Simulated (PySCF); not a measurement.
Run record: geometry optimisation, thioacetone (`CC(C)=S`).

Method: PBE0/6-31+G* geometry optimisation, gas phase (PySCF 2.14.0). Start geometry: GFN2-xTB. A driver script takes a list of jobs; this job's settings line and coordinates (Å) are shown.

Input:
```
{"job": {"xc": "PBE0", "basis": "6-31+G*", "grid": 1, "kind": "geom"}, "charge": 0, "multiplicity": 1}
C     -1.244970    -0.162432     0.251909
C     -0.049676     0.348320    -0.475020
C      1.280083    -0.063993     0.053725
S     -0.190164     1.305636    -1.778891
H     -1.217988     0.161933     1.292839
H     -1.246400    -1.253125     0.251058
H     -2.161106     0.195613    -0.209849
H      2.083334     0.358497    -0.543852
H      1.391524     0.265625     1.087480
H      1.364246    -1.151420     0.048072
```

Output:
```
step   0  E = -515.80289434  max force = 0.006843
step   1  E = -515.80352372  max force = 0.000642
step   2  E = -515.80352287  max force = 0.000445
step   3  E = -515.80352742  max force = 0.000174
optimisation converged
```

Energies in Eh; «max force» is the largest Cartesian gradient component in Eh/bohr.

Problem. Give the first gradient maximum in eV/Å.

Solution. With 1 Eh/bohr = 51.422 eV/Å, 0.352 eV/Å.

Problem. How much energy does the optimisation release, in kcal/mol?

Solution. E(step 0) − E(last step) = 0.000633 Eh, which is 0.4 kcal/mol.

Summary of the converged run: final energy -515.80353 Eh after 3 steps; dipole 3.10 D.

Problem. Give the final coordinates.

Solution. 0.024 Å rms from the input after alignment:
```
atom  x, y, z in Å
C1    -1.2092   -0.1014    0.2941
C2    -0.0188    0.4284   -0.4494
C3     1.3105    0.0029    0.1002
S4    -0.1596    1.3930   -1.7567
H5    -1.1660    0.2139    1.3460
H6    -1.1899   -1.2002    0.2993
H7    -2.1476    0.2398   -0.1457
H8     2.1396    0.4130   -0.4785
H9     1.4046    0.3254    1.1466
H10    1.3806   -1.0938    0.1068
```

Time: 4.5 s of wall time; peak memory 0.39 GiB. Hardware: AMD EPYC 9R45, one thread (shared host).
Labels such as C1 count atoms from 1, the log's own numbers from 0.
